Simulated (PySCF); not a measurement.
# Spin-rotation constants: `C=C/C=N/N`, C3H6N2

Geometry:
```json
{"atom": "C1", "x (Å)": "2.365", "y (Å)": "0.363", "z (Å)": "0.042"}
{"atom": "C2", "x (Å)": "1.254", "y (Å)": "-0.378", "z (Å)": "0.166"}
{"atom": "C3", "x (Å)": "-0.090", "y (Å)": "0.116", "z (Å)": "-0.049"}
{"atom": "N4", "x (Å)": "-1.101", "y (Å)": "-0.663", "z (Å)": "0.087"}
{"atom": "N5", "x (Å)": "-2.330", "y (Å)": "-0.174", "z (Å)": "-0.064"}
{"atom": "H6", "x (Å)": "2.316", "y (Å)": "1.420", "z (Å)": "-0.236"}
{"atom": "H7", "x (Å)": "3.356", "y (Å)": "-0.062", "z (Å)": "0.214"}
{"atom": "H8", "x (Å)": "1.317", "y (Å)": "-1.435", "z (Å)": "0.447"}
{"atom": "H9", "x (Å)": "-0.217", "y (Å)": "1.180", "z (Å)": "-0.330"}
{"atom": "H10", "x (Å)": "-2.445", "y (Å)": "0.696", "z (Å)": "-0.587"}
{"atom": "H11", "x (Å)": "-3.025", "y (Å)": "-0.882", "z (Å)": "-0.262"}
```

The calculation used GIAO BP86/pcSseg-1 magnetisability, rotational g tensor and spin-rotation constants, non-relativistic, gas phase in PySCF 2.14.0. Geometry: PBE0-D3(BJ)/def2-SVP.

(1) Give the nuclear spin-rotation constants along the inertial axes (H = +C I·J) beside the isotropic shieldings.

## Answers

(1) Rotational constants 35.4860, 2.3468, 2.2044 GHz. A star marks the isotopologue with that one atom substituted, in its own axes.
```csv
atom,isotope,Caa (kHz),Cbb (kHz),Ccc (kHz),mean (kHz),σ (ppm)
N4,14N,11.845,0.457,0.111,4.138,-113.0
N5,14N,2.679,0.233,0.195,1.035,126.2
H6,1H,-3.296,0.206,-0.255,-1.115,26.1
H7,1H,1.658,-0.125,-0.247,0.428,26.0
H8,1H,-3.330,0.258,-0.249,-1.107,24.8
H9,1H,-2.565,0.236,-0.269,-0.866,24.4
H10,1H,-3.258,0.135,-0.261,-1.128,26.2
H11,1H,0.201,-0.137,-0.214,-0.050,26.1
C1,13C*,12.745,0.943,0.310,4.666,62.3
C2,13C*,13.510,1.136,0.352,5.000,37.0
C3,13C*,12.562,0.976,0.516,4.684,42.7
```
For the geometry as given, no vibrational averaging.

The PySCF run behind this (11 atoms in its input) took 11 s of wall time on one thread of Arm Neoverse V1, with a peak memory of 0.51 GiB. The host was shared with other jobs.
